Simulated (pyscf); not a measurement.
## Routes from H₂C=C(CH₃)–Cl

Candidate steps break at most two bonds and form at most two. Each was searched with GFN2-xTB (tblite) first. Structures and frequencies: ωB97X-D3(BJ)/def2-SVP in PySCF. MP2 and CC: frozen core, UHF for open shells. ΔMP2 is the change of the MP2 total energy from the triple- to the quadruple-zeta basis. Energies: CCSD(T)/def2-TZVPP + ΔMP2(QZVPP), kJ/mol, from the reactant's lowest minimum found, singlet surface; ΔG‡ with ideal gas, 1 atm, RRHO with modes under 100 cm⁻¹ raised to 100, one conformer, R ln 2 for chiral ones without a mode under 150 cm⁻¹.

| products | type | ΔE‡ | ΔE | ΔG‡ 298 K | ΔG‡ 900 K | ν‡ (cm⁻¹) |
|---|---|---|---|---|---|---|
| HC≡C–CH₃ + HCl | elimination | 301.2 | +127.4 | 276.0 | 266.1 | 1567i |
| H₂C=C=CH₂ + HCl | elimination | 303.0 | +132.8 | 277.6 | 269.0 | 1591i |

Row 1: On the product side the descent ends in a complex, 19.0 kJ/mol under the separated species and 175.4 kJ/mol under the saddle at ωB97X-D3(BJ)/def2-TZVP. Row 2: On the reactant side the descent ends in a point that may be a rotor saddle (no frequency run), 10.3 kJ/mol over the lowest minimum found and 294.1 kJ/mol under the saddle at ωB97X-D3(BJ)/def2-TZVP. 

Plain bond fissions and candidates not yet searched are not listed, and one of them may be faster. Each barrier is that of the saddle found; lower ones may exist. The CCSD(T) − MP2 part came from the unnamed code, without density fitting, on the same reference.
